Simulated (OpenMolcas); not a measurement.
**A workflow on HCl (hydrogen chloride)**

Wanted: a series of 9 runs (HF/6-31G, CASSCF(8,5)/6-31G, CASPT2(8,5)/6-31G, CASPT2[IPEA 0](8,5)/6-31G, SC-NEVPT2(8,5)/6-31G, PC-NEVPT2(8,5)/6-31G, MC-PDFT[tPBE](8,5)/6-31G, MRCI(8,5)/6-31G, and more) of HCl (hydrogen chloride). 

The results are computed with OpenMolcas 26.06.

2 further runs of the same task are left out: 2 set aside as unsound or not needed.

### 1 The structure to begin with

HCl: 2 atoms, total charge 0, spin state singlet. As SMILES, `Cl`. The Cl1–H2 distance was set to 1.918 Å, away from the relaxed value.

Bond lengths: Cl1–H2 1.918 Å.

### 2 The energy at HF/6-31G (run 1)

Contents of step1.input:

```
&gateway
  baslib
  $CurrDir
  coord
  2
  angstrom
  Cl       1.092011      -0.357004       0.561606
  H       -0.546000       0.178500      -0.280800
  basis
  6-31G
  group
  NoSym

&seward

&scf
  prorbitals
  1 1
```

The basis set 6-31G is read from a file made from the Basis Set Exchange's data (not shown).

The run is started by

```bash
export MOLCAS_MEM=1860
pymolcas step1.input > step1.log
```

The program printed:

```text
--- Start Module: gateway ---
[...]
--- Stop Module: gateway /rc=_RC_ALL_IS_WELL_ ---
--- Start Module: seward ---
[...]
      Basis functions           15
--- Stop Module: seward /rc=_RC_ALL_IS_WELL_ ---
--- Start Module: scf ---
[...]
       Convergence after   8 Iterations
[...]
::    Total SCF energy                               -459.9521447861
[...]
      Total spin, S                                     0.0000000000
[...]
      Total electronic charge=   18.000000
      Total            charge=   -0.000000
[...]
      Dipole Moment (debye):
      Origin of the operator (angstrom)=    1.0461   -0.3420    0.5380
                   X= -1.9178E+00               Y=  6.2696E-01               Z= -9.8627E-01           Total=  2.2458E+00
      Quadrupole Moment (debye*angstrom):
[...]
--- Stop Module: scf /rc=_RC_ALL_IS_WELL_ ---
[...]
```

It took 1.5 s on 1 thread of Arm Neoverse V1, shared host; peak memory 0.37 GiB.

### 3 The energy at CASSCF(8,5)/6-31G (run 2)

Contents of step2.input:

```
* ClH CASSCF

&GATEWAY
  BasLib
  $CurrDir
  Coord
  2
  angstrom
  Cl       1.092011      -0.357004       0.561606
  H       -0.546000       0.178500      -0.280800
  Basis
  6-31G
  Group
  NoSym

&SEWARD

&RASSCF
  FileOrb
  $CurrDir/step1.ScfOrb
  Spin
  1
  Nactel
  8 0 0
  Inactive
  5
  Ras2
  5
  OrbListing
  Nothing
  OrbAppear
  Compact
```

The basis set 6-31G is read from a file made from the Basis Set Exchange's data (not shown).

The run is started by

```bash
export MOLCAS_MEM=1860
pymolcas step2.input > step2.log
```

The program printed:

```text
--- Start Module: gateway ---
[...]
--- Stop Module: gateway /rc=_RC_ALL_IS_WELL_ ---
--- Start Module: seward ---
[...]
      Basis functions           15
--- Stop Module: seward /rc=_RC_ALL_IS_WELL_ ---
--- Start Module: rasscf ---
[...]
      Number of active orbitals                  5
[...]
      Spin quantum number                      0.0
[...]
      Active orbitals                            5
[...]
      Number of CSFs                            15
[...]
      Number of root(s) required                 1
[...]
      Convergence after  8 iterations
[...]
      printout of CI-coefficients larger than  0.05 for root  1
      energy=    -460.000494
      conf/sym  11111     Coeff  Weight
             1  22220  -0.95731 0.91644
            13  20222   0.28813 0.08302
      Natural orbitals and occupation numbers for root  1
      sym 1:   1.999418   1.833958   1.999751   1.999751   0.167122
      ************************************************************************************************************************
      *                                                    Final results                                                     *
[...]
::    RASSCF root number  1 Total energy:   -460.00049386
[...]
      Total electronic charge=   18.000000
      Total            charge=   -0.000000
[...]
      Dipole Moment (debye):
      Origin of the operator (angstrom)=    1.0461   -0.3420    0.5380
                   X= -1.0287E+00               Y=  3.3630E-01               Z= -5.2904E-01           Total=  1.2046E+00
      Quadrupole Moment (debye*angstrom):
[...]
--- Stop Module: rasscf /rc=_RC_ALL_IS_WELL_ ---
[...]
```

Wall time 1.6 s (1 thread of Arm Neoverse V1, shared host); peak memory 0.37 GiB.

Runs 3 to 8 aren't shown in full; the table further down has their settings and results.

### 4 A single-point energy at MRACPF(8,5)/6-31G (run 9)

Contents of step9.inp:

```
* ClH MR-ACPF
>>> EXPORT MOLCAS_PRINT=2

&GATEWAY
 BASLIB
 $CurrDir
 COORD
 2
 angstrom
 Cl       1.092011      -0.357004       0.561606
 H       -0.546000       0.178500      -0.280800
 BASIS
 6-31G
 GROUP
 NoSym

&SEWARD

&RASSCF
 FILEORB
 $CurrDir/step2.RasOrb
 SPIN
 1
 NACTEL
 8 0 0
 INACTIVE
 5
 RAS2
 5
 ORBLISTING
 Nothing
 ORBAPPEAR
 Compact

&MOTRA
 LUMORB
 FROZEN
 5

&GUGA
 ELECTRONS
 8
 SPIN
 1
 INACTIVE
 0
 ACTIVE
 5
 CIALL
 1

&MRCI
 ACPF
```

The basis set 6-31G is read from a file made from the Basis Set Exchange's data (not shown).

The run is started by

```bash
export MOLCAS_MEM=1860
pymolcas step9.inp > step9.log
```

The program printed:

```text
--- Start Module: gateway ---
[...]
--- Stop Module: gateway /rc=_RC_ALL_IS_WELL_ ---
[...]
      Basis functions           15
[...]
      Number of active orbitals                  5
[...]
      Spin quantum number                      0.0
[...]
      Active orbitals                            5
[...]
      Number of CSFs                            15
[...]
      Number of root(s) required                 1
[...]
      Convergence after  4 iterations
[...]
      printout of CI-coefficients larger than  0.05 for root  1
      energy=    -460.000494
      conf/sym  11111     Coeff  Weight
             1  22220  -0.95731 0.91644
            13  20222   0.28813 0.08302
      Natural orbitals and occupation numbers for root  1
      sym 1:   1.999418   1.833958   1.999751   1.999751   0.167123
      ************************************************************************************************************************
      *                                                    Final results                                                     *
[...]
::    RASSCF root number  1 Total energy:   -460.00049386
[...]
      Dipole Moment (debye):
      Origin of the operator (angstrom)=    1.0461   -0.3420    0.5380
                   X= -1.0287E+00               Y=  3.3630E-01               Z= -5.2904E-01           Total=  1.2046E+00
      Quadrupole Moment (debye*angstrom):
[...]
--- Start Module: guga ---
[...]
--- Stop Module: guga /rc=_RC_ALL_IS_WELL_ ---
--- Start Module: mrci ---
[...]
       USE THE DEFAULT ACPF G-VALUE GFAC=  0.25000000000000000
[...]
    MR ACPF CALCULATION.
[...]
            REFERENCE CI ENERGY:  -460.00049386
[...]
        ACPF CORRELATION ENERGY:    -0.03590052
                    ACPF ENERGY:  -460.03639438
[...]
      Total electronic charge=   18.000000
      Total            charge=   -0.000000
[...]
  ACPF State   1     Total energy:   -460.03639438
[...]
```

Run time: 1.7 s. Hardware: 1 thread of Arm Neoverse V1, shared host; peak memory 0.37 GiB.

### 5 Overview of the runs

| run | level | active rule | inactive | energy (Eh) | dipole moment (D) of the reference | wall time |
| --- | --- | --- | --- | --- | --- | --- |
| 1 | HF/6-31G | – | – | -459.952145 | 2.25 | 1.5 s |
| 2 | CASSCF(8,5)/6-31G | full valence | 5 | -460.000494 | 1.20 | 1.6 s |
| 3 | CASPT2(8,5)/6-31G | full valence | 5 | -460.031190 | 1.20 | 1.6 s |
| 4 | CASPT2[IPEA 0](8,5)/6-31G | full valence | 5 | -460.031702 | 1.20 | 1.6 s |
| 5 | SC-NEVPT2(8,5)/6-31G | full valence | 5 | -460.027075 | 1.20 | 1.6 s |
| 6 | PC-NEVPT2(8,5)/6-31G | full valence | 5 | -460.027599 | 1.20 | 1.6 s |
| 7 | MC-PDFT[tPBE](8,5)/6-31G | full valence | 5 | -460.496768 | 1.20 | 1.8 s |
| 8 | MRCI(8,5)/6-31G | full valence | 5 | -460.035893 | 1.20 | 1.8 s |
| 9 | MRACPF(8,5)/6-31G | full valence | 5 | -460.036394 | 1.20 | 1.7 s |

### 6 Summary of results

| quantity | value |
| --- | --- |
| run 9, MRACPF(8,5)/6-31G: total energy | -460.03639 Eh |
| run 9, MRACPF(8,5)/6-31G: dipole moment (CASSCF density) | 1.20 D |

In words: Below the HF energy at the same shape and in the same basis (6-31G): CASSCF(8,5) -48.3 mEh; CASPT2(8,5) -79.0 mEh; CASPT2[IPEA 0](8,5) -79.6 mEh; SC-NEVPT2(8,5) -74.9 mEh; PC-NEVPT2(8,5) -75.5 mEh; MRCI(8,5) -83.7 mEh. Active-space methods hold only the correlation inside their space unless a perturbation or CI step follows. All runs together took 15 s, the longest 1.8 s.
